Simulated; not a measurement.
A run for the program: R-CCSD(T)/aug-cc-pV(T+d)Z on H2S (SMILES S). Files ending in .json are basis or fitting sets from the Basis Set Exchange.

Input:
```yaml
crystal:
  periodic: [false, false, false]
  atoms:
    - {symbol: S, position_ang: [0.62801077, 0.22882980, 2.29677955]}
    - {symbol: H, position_ang: [-0.20054640, 1.07138429, 2.94173344]}
    - {symbol: H, position_ang: [1.39217702, 1.23484712, 1.83164563]}
basis:
  gaussian:
    orbitals: aug-cc-pV_T+d_Z.json
magnetization: {spin_polarized: false}
correlation: {method: ccsd_t, electrons: outside_noble_gas}
scf: {lower_state_search: off}
```

Output:

```
WARN dft: RAYON_NUM_THREADS=2 ignored (pool sized by the plan → 2); use --threads N
Functional definition: HF
these checks for a lower state are left out or cut short: stability, starts, cluster_reference, orbital_swaps, neighbouring_geometries, increment
integrals: 0.11 GiB planned
568 factors; integrals over basis functions are off by at most 7.9e-4 eV
mean field: 0.14 GiB planned
mean field evaluation 1: about -10849.0281 eV, gradient 1.1e1 eV
mean field evaluation 2: about -10849.0296 eV, gradient 1.1e1 eV
mean field evaluation 4: about -10849.5930 eV, gradient 1.4e0 eV
mean field evaluation 8: about -10849.6072 eV, gradient 2.6e-5 eV
mean field -10849.60723046 eV, -398.7157115916 hartree, gradient 2.9e-6 eV, S^2 0.000000; 0 other end points of the search recorded, 0 dependent functions left out
5 core orbitals not correlated
reference -10849.60723046 eV, -398.7157115916 hartree; 4, 4 occupied and 92, 92 virtual orbitals, 568 factors
second order -5.30973440 eV of doubles, -0.00000000 eV of singles
coupled cluster: 0.23 GiB planned
cycle   1  -5.78236630 eV  change   -4.7e-1 eV  update   5.0e-2
cycle   2  -5.95344873 eV  change   -1.7e-1 eV  update   1.6e-2
cycle   3  -5.96440401 eV  change   -1.1e-2 eV  update   4.3e-3
cycle   4  -5.96340557 eV  change    1.0e-3 eV  update   1.3e-3
cycle   5  -5.96293818 eV  change    4.7e-4 eV  update   3.1e-4
cycle   6  -5.96287479 eV  change    6.3e-5 eV  update   1.0e-4
cycle   7  -5.96288048 eV  change   -5.7e-6 eV  update   2.9e-5
cycle   8  -5.96287793 eV  change    2.5e-6 eV  update   8.2e-6
perturbative correction -0.23731110 eV, -0.0087210220 hartree
Total energy: -10855.80741949 eV, -398.9435643358 hartree
Checks for a lower state left out: stability, starts, cluster_reference, orbital_swaps, neighbouring_geometries, increment
```

The calculation finished and met its thresholds.

Cost: about 3 core-seconds (a rough figure).
